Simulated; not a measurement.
Input (CCSD(T,core; 1s of Na to Cl frozen)/cc-pwCVTZ):
A basis named .json is the Basis Set Exchange file of that set.

Input:
```yaml
crystal:
  periodic: [false, false, false]
  atoms:
    - {symbol: S, position_ang: [0.00303761, -0.00614235, 0.36569188]}
    - {symbol: O, position_ang: [0.01672100, 1.24449272, -0.34505602]}
    - {symbol: O, position_ang: [-0.02279623, -1.23220801, -0.38632774]}
basis:
  gaussian:
    orbitals: cc-pwCVTZ.json
magnetization: {spin_polarized: false}
correlation: {method: ccsd_t, frozen_orbitals: {O: 0, S: 1}}
```

End of the output:

```
integrals: 0.31 GiB planned
879 factors; integrals over basis functions are off by at most 6.7e-4 eV
mean field: 0.40 GiB planned
mean field evaluation 1: about -14889.2574 eV, gradient 4.6e1 eV
mean field evaluation 2: about -14889.2688 eV, gradient 4.6e1 eV
mean field evaluation 4: about -14892.8947 eV, gradient 2.8e0 eV
mean field evaluation 8: about -14892.9224 eV, gradient 2.4e-4 eV
mean field evaluation 16: about -14892.8765 eV, gradient 2.8e0 eV
mean field -14892.92244513 eV, -547.3048050732 hartree, gradient 1.1e-6 eV, S^2 0.000000; 0 other end points of the search recorded, 0 dependent functions left out; unrestricted orbitals would lower it
1 core orbitals not correlated
reference -14892.92244513 eV, -547.3048050732 hartree; 15, 15 occupied and 129, 129 virtual orbitals, 879 factors
second order -28.33573277 eV of doubles, -0.00000000 eV of singles
coupled cluster: 0.76 GiB planned
cycle   1  -27.26307297 eV  change     1.1e0 eV  update   1.4e-1
cycle   2  -27.97475549 eV  change   -7.1e-1 eV  update   5.7e-2
cycle   3  -28.14526868 eV  change   -1.7e-1 eV  update   2.2e-2
cycle   4  -28.11370572 eV  change    3.2e-2 eV  update   6.7e-3
cycle   5  -28.11177212 eV  change    1.9e-3 eV  update   2.8e-3
cycle   6  -28.11312014 eV  change   -1.3e-3 eV  update   7.2e-4
cycle   7  -28.11237339 eV  change    7.5e-4 eV  update   2.4e-4
cycle   8  -28.11233413 eV  change    3.9e-5 eV  update   8.2e-5
cycle   9  -28.11235985 eV  change   -2.6e-5 eV  update   2.9e-5
coupled cluster: 0.76 GiB planned
perturbative correction -1.05335798 eV, -0.0387101917 hartree
Total energy: -14922.08816296 eV, -548.3766254342 hartree
```
